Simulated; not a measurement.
Ligand exchange through a proton shuttle

Start structure (SiH$_{7}$OF, closed shell), relaxed at PBE0-D4/def2-TZVP:

```
10
angstrom
Si -1.4650 -0.1229 0.9767
H -0.6871 -0.7080 2.0911
H -1.8762 -1.1498 -0.0071
H -0.6575 0.9272 0.2939
H -2.6765 0.5493 1.5193
H 1.8085 0.7596 -2.1375
O 1.8463 0.7076 -1.1787
H 1.4414 -0.7522 -0.5497
F 1.0823 -1.5353 -0.1574
H 1.1839 1.3245 -0.8506
```

The step: SiH₄ + H₂O + HF → SiH₄O ([OH][SiH3]) + HF + H₂; bonds formed: Si1–O7, H2–H8, H6–F9; bonds broken: Si1–H2, H6–O7, H8–F9. Program: an electronic-structure code. Basis: def2-TZVPP and def2-QZVPP. Cores are frozen in the correlated methods. Extrapolation: Hartree–Fock as exp(−7.88 √X), correlation as X^−2.97. Energies below are by CCSD(T) at an estimated basis limit (MP2 extrapolated from triple and quadruple zeta, plus CCSD(T) − MP2 in triple zeta).

(1) What are the electronic barrier and the energy of the step, from the start structure to the end structure? (An estimate is asked for; the value comes from the calculation.)

No T1 diagnostic of these runs exceeds 0.012.

Results:

(1) Computed: Barrier 150.0 kJ/mol; step energy -53.7 kJ/mol (downhill); reverse barrier, their difference, 203.7 kJ/mol. Barrier and step energy count from the start structure, the reverse barrier from the end structure.

The saddle point: One imaginary mode of 901i cm⁻¹.
```json
{"pair": "Si1–O7", "start (Å)": "4.04", "saddle (Å)": "1.83", "end (Å)": "1.67"}
{"pair": "H2–H8", "start (Å)": "3.39", "saddle (Å)": "1.03", "end (Å)": "0.75"}
{"pair": "H6–F9", "start (Å)": "3.12", "saddle (Å)": "1.34", "end (Å)": "0.94"}
{"pair": "Si1–H2", "start (Å)": "1.48", "saddle (Å)": "1.73", "end (Å)": "3.61"}
{"pair": "H6–O7", "start (Å)": "0.96", "saddle (Å)": "1.06", "end (Å)": "1.67"}
{"pair": "H8–F9", "start (Å)": "0.95", "saddle (Å)": "1.13", "end (Å)": "2.58"}
```

Zero-point energy (harmonic, PBE0-D4): ZPE is 178.2 kJ/mol at the start and 174.3 kJ/mol at the saddle, so the barrier goes from 150.0 to 146.1 kJ/mol.

Labels in which every atom is bracketed show which atoms are joined, not bond orders.

For scale, one of the runs: CCSD(T)/def2-TZVPP, 202 basis functions (an equivalent command: `dft run in.yaml --threads 4`). The run took 44 s on 4 CPU threads (shared host), with 2.5 GiB of host memory at its peak.
